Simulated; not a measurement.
Input (SVWN5/def2-TZVPD):

Input:
```yaml
crystal:
  periodic: [false, false, false]
  atoms:
    - {symbol: F, position_ang: [-0.00000000, -0.00000000, -1.07291806]}
    - {symbol: Cl, position_ang: [0.00000000, 0.00000000, 0.56801544]}
basis:
  gaussian:
    orbitals: def2-TZVPD
hamiltonian:
  xc: {name: SVWN5}
total_charge: 1
magnetization: {spin_polarized: true, initial_magnetization: 1}
```

Output:

```
Functional definition: SVWN5
integrals: 0.02 GiB planned
477 factors; their error is unknown
mean field: 0.19 GiB planned
mean field evaluation 1: about -15155.1504 eV, gradient 6.6e1 eV
mean field evaluation 2: about -14996.2014 eV, gradient 1.9e2 eV
mean field evaluation 4: about -15167.4888 eV, gradient 1.9e1 eV
mean field evaluation 8: about -15168.7642 eV, gradient 3.5e0 eV
mean field evaluation 16: about -15168.8085 eV, gradient 6.7e-4 eV
mean field evaluation 32: about -15168.8085 eV, gradient 7.9e-5 eV
mean field -15168.80852332 eV, -557.4434314444 hartree, gradient 9.9e-6 eV, S^2 0.751144; 2 other end points of the search recorded, 0 dependent functions left out
reference -15168.80854577 eV, -557.4434322694 hartree; 13, 12 occupied and 73, 74 virtual orbitals, 477 factors
Total energy: -15168.80854577 eV, -557.4434322694 hartree
```

This state (charge 1, doublet) is run at the relaxed geometry of the species with charge 0 and multiplicity 1.
